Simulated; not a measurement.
The gradient vanishes at this geometry of [water]+.

```xyz
3

O     -0.0499     0.3729     0.0000
H     -0.7764    -0.2936     0.0000
H      0.8263    -0.0792     0.0000
```
Charge +1, spin multiplicity 2.

Minimum or saddle, according to Hartree-Fock/cc-pVDZ, unrestricted as run?

Minimum. Vibrational wavenumbers (cm⁻¹): 1531, 3636, 3694. At this point <S²> = 0.76.
